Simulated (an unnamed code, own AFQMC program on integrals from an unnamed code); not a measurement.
Integrals from the unnamed code, then the random walk in our own AFQMC program.

```yaml
crystal:
  periodic: [false, false, false]
  atoms:
    - {symbol: C, position_ang: [1.146323, -0.426180, 1.844204]}
    - {symbol: C, position_ang: [1.321814, 0.245046, 0.483811]}
    - {symbol: Ga, position_ang: [-0.291690, 0.265476, -0.662970]}
    - {symbol: C, position_ang: [-1.757003, -1.050724, -0.608701]}
    - {symbol: N, position_ang: [-0.432041, 1.614585, -1.879114]}
    - {symbol: H, position_ang: [2.083760, -0.443871, 2.425560]}
    - {symbol: H, position_ang: [0.809640, -1.471078, 1.746126]}
    - {symbol: H, position_ang: [0.395692, 0.090579, 2.464282]}
    - {symbol: H, position_ang: [2.113825, -0.268145, -0.091804]}
    - {symbol: H, position_ang: [1.677211, 1.283000, 0.602468]}
    - {symbol: H, position_ang: [-2.235714, -1.054880, 0.383700]}
    - {symbol: H, position_ang: [-1.374465, -2.068601, -0.786147]}
    - {symbol: H, position_ang: [-2.530199, -0.837735, -1.361660]}
    - {symbol: H, position_ang: [0.248513, 2.355625, -1.995827]}
    - {symbol: H, position_ang: [-1.197366, 1.716304, -2.534729]}
basis:
  gaussian: {orbitals: def2-SVP}
magnetization: {spin_polarized: false}
correlation: {method: ccsd_t, electrons: outside_noble_gas, hamiltonian_folder: ham}
```

```sh
$ dft run in.yaml --threads 1 --pin off --events-out ev --progress --plain --max-ram 16896MiB --backend cuda --devices 0, --max-vram 18GiB
```

afqmc runs on the folder ham with

```
--method phaseless --trial cisd --walkers 1500 --populations 20 --least-time 60 --time-step 0.005 --steps-per-block 50 --equilibration-blocks 28 --max-blocks 4000 --target-error 0.00033 --factor-cut 1e-05 --seed 7489 --release-times 0.21,0.42,0.63,0.9 --release-step 0.03 --release-every 5 --taylor-order 6
```

Times are imaginary, in 1/Eh. The walk had a cap of 253 s. With eight or more populations the least sampling time is a fifth of least-time, and the error comes from their spread. Filled inner d shells are frozen with the cores.

Output of the walk:

```
orbitals 120  electrons 15 15  factors 1072 of 1426
reference energy -2096.77015535 Eh
CCSD correlation -0.74153291 Eh in 11 cycles, weight of the determinant in the CISD state 0.7706
energy of the start -2097.511684 Eh
 block  time / (1/Eh)  mean weight  energy / Eh
     1     0.250  0.9995  -2097.478605
     2     0.500  0.9992  -2097.493797
     3     0.750  0.9995  -2097.507295
     4     1.000  1.0005  -2097.514647
     5     1.250  0.9989  -2097.522476
     7     1.750  0.9998  -2097.529343
     9     2.250  1.0002  -2097.532646
    13     3.250  0.9984  -2097.532284
    21     5.250  1.0000  -2097.533012
    29     7.250  0.9994  -2097.536852
    37     9.250  1.0003  -2097.537729
    45    11.250  0.9999  -2097.535874
    53    13.250  1.0002  -2097.536256
    61    15.250  1.0007  -2097.542790
    69    17.250  0.9991  -2097.533310
    77    19.250  1.0006  -2097.534659
    85    21.250  1.0006  -2097.536119
    93    23.250  1.0005  -2097.535040
   101    25.250  0.9990  -2097.537892
   109    27.250  0.9998  -2097.538716
   117    29.250  1.0007  -2097.532808
   125    31.250  1.0001  -2097.537774
   133    33.250  0.9997  -2097.536937
   141    35.250  1.0002  -2097.541434
   149    37.250  0.9991  -2097.533182
   153    38.250  0.9992  -2097.530383
   157    39.250  1.0005  -2097.534794
   165    41.250  0.9997  -2097.538099
   173    43.250  1.0004  -2097.543043
error from the spread of 20 populations
released: time / (1/Eh)  energy / Eh  error  mean overlap
  0.21  -2097.536452  0.000641  0.9983
  0.42  -2097.535768  0.000480  1.0050
  0.63  -2097.535558  0.000647  0.9997
  0.90  -2097.535730  0.000670  1.0007
energy -2097.536057 +/- 0.000426 Eh
(rows thinned)
```

The run passed its tests (sampling time, drift between the halves within three errors, error under three times the target), which doesn't prove that it has relaxed, ending at its cap on processor time. The second half of the sampling lies below the first by 1.8 errors of their difference, so the energy may still be moving and its error bar be too small.

Against this walk (error 11.6 meV) on the same determinant: CCSD(T) 89.9 meV higher. The error is statistical and leaves out the bias of the constraint. Released to 0.90 1/Eh the energy moves by 9 ± 22 meV (both errors), within twice the noise.

Cautions: constraint bias not in the error; error above the target (11.6 against 9.0 meV); no relativity below Rb; no spin-orbit coupling; inner d shell frozen.

The walk took 4.2 min on 1 × NVIDIA H100 80GB HBM3 with 2 threads of AMD EPYC 7R13 Processor (Zen 3) (shared host) (the card was shared). The log's last line is the phaseless energy.
